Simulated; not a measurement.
C5H8 can be A, `C=C=CCC`, or B, `C=C/C=C\C`.

Computed with an electronic-structure code on PBE0-D4/def2-TZVP structures; ΔE is electronic, products minus reactants. CCSD(T)/CBS is the MP2 limit (def2-TZVPP, def2-QZVPP) plus CCSD(T) − MP2 in def2-TZVPP, frozen cores. Functionals use def2-TZVPP. One conformer a species, not always the lowest.

Question: Which isomer does CCSD(T)/CBS put lower? Give the gap. (Estimate.)

Answer: The calculation gave: B, by 59.3 kJ/mol.

Question: Give E(B) − E(A) in kJ/mol with CCSD(T)/def2-TZVPP, LDA (SPW92), BLYP-D4, PBE0-D4, HF/def2-TZVPP, CCSD(T)/def2-SVP, B2PLYP. (Estimate.)

Answer: Computed: CCSD(T)/def2-TZVPP -58.4, LDA (SPW92) -54.9, BLYP-D4 -56.4, PBE0-D4 -55.6, HF/def2-TZVPP -59.0, CCSD(T)/def2-SVP -58.5, B2PLYP -57.2. None reverses the order clearly.

Question: Does the order hold for the free energy at 298.15 K (harmonic terms from PBE0-D4)? (Estimate.)

Answer: the program gave: Yes: G(B) − G(A) = -56.5 kJ/mol, for one conformer each.

Largest T1 diagnostic: 0.011.

Leaving LDA and LC-ωPBE aside and taking each functional with its dispersion term where it has one, the values, not all of them listed here, spread over 7.2 kJ/mol, from BHLYP-D4 to ωB97M-V. From BLYP to BHLYP (50 % exact exchange), in def2-TZVPP and without D4, E(B) − E(A) moves by −4.3 kJ/mol.

Wall times of runs on species here (13 atoms): BLYP-D4/def2-TZVPP single point (2 runs), 1.8 to 1.9 s each; BHLYP-D4/def2-TZVPP single point (2 runs), 2.4 to 2.7 s each; PBE0-D4/def2-TZVP relaxation (2 runs), 19 to 32 s each; CCSD(T)/def2-TZVPP single point (2 runs), 2.5 to 2.8 min each. They ran on 4 threads of Arm Neoverse V2. The hosts were shared, and the program was a development build.
